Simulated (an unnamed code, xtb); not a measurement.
Breaking the Cl1–Cl2 bond in Cl2 (multiplicity 1 held). Energies count from the point at 2.013 Å.


R- and RO- levels are restricted; in cc, def2 and unpolarised 6-31G sets they are followed outwards from rest. U- levels take the lowest unrestricted solution at each point, which mixes spins at long bonds. Left out are points that failed, MP2 points that dive below the minimum, coupled-cluster points behind a jump of the amplitudes or a sharp parting from full CI or MRCI, small-basis points behind a change of solution, and semi-empirical points at long bonds. Levels need not reach the same state.

Frozen-core correlation.

The values were computed with the unnamed code (Gaussian orbitals); xtb for the GFN methods. Values without a source in brackets are computed. The GFN methods have no spin term and hold the electronic entropy of 300 K.

Energies in eV.

```
R (Å)  GFN2-xTB  R-r2SCAN/cc-pV(T+d)Z  U-r2SCAN/cc-pV(T+d)Z  R-SCS-MP2/cc-pV(T+d)Z
-----  --------  --------------------  --------------------  ---------------------
1.611      2.26                  2.87                  2.87                   3.04
1.812      0.44                  0.44                  0.44                   0.49
2.013      0.00                  0.00                  0.00                   0.00
2.215      0.26                  0.34                  0.34                   0.34
2.416      0.84                  0.96                  0.96                   0.96
2.718      1.77                  1.92                  1.79                   1.88
3.020      2.47                  2.70                  2.26                   2.53
3.524      2.97                  3.54                  2.49                   2.90
4.027      3.05                  3.95                  2.54                   2.58
4.631      3.06                  4.16                  2.56                   1.68
5.436      3.06                  4.25                  2.57                   0.17
6.443      3.07                  4.27                  2.57               left out
8.054      3.07                  4.28                  2.57               left out
```

Doubts at one or more of the structures used: a restricted determinant that unrestricted orbitals would lower (R-r2SCAN/cc-pV(T+d)Z, R-SCS-MP2/cc-pV(T+d)Z); a spin-contaminated determinant (U-r2SCAN/cc-pV(T+d)Z).

The unnamed code is a quantum-chemistry and plane-wave program.
